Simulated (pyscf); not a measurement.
•As=AsH + hydrogen (H₂) -> •As=AsH + hydrogen (H₂) (concerted two-bond exchange; doublet surface; As–H, H–H broken, As–H, H–H formed). Optimised with ωB97X-D3(BJ)/def2-SVP in PySCF. Energies in kJ/mol from the separated reactants.

| level | barrier | reaction energy |
|---|---|---|
| PBE/def2-TZVP | ? | 0.0 |
| r²SCAN/def2-TZVP | 187.4 | 0.0 |
| B3LYP-D3(BJ)/def2-TZVP | ? | 0.0 |
| PBE0-D3(BJ)/def2-TZVP | 193.3 | 0.0 |
| ωB97M-D3(BJ)/def2-TZVP | 205.4 | 0.0 |
| HF/def2-TZVP | 275.8 | 0.0 |

Q: Fill in the missing entries.

A: 
- PBE/def2-TZVP, barrier: 179.6
- B3LYP-D3(BJ)/def2-TZVP, barrier: 186.3

The functionals in the table span 25.8 kJ/mol in this barrier, from PBE to ωB97M-D3(BJ). The HF barrier starts from a strongly spin-contaminated •As=AsH (⟨S²⟩ 1.35, against 0.75 for a pure doublet and 0.79 at the saddle), so it isn't that of a clean doublet surface. One saddle was located; it need not be the lowest between these sides. Elements up to Kr have no core potential and no relativistic terms here.
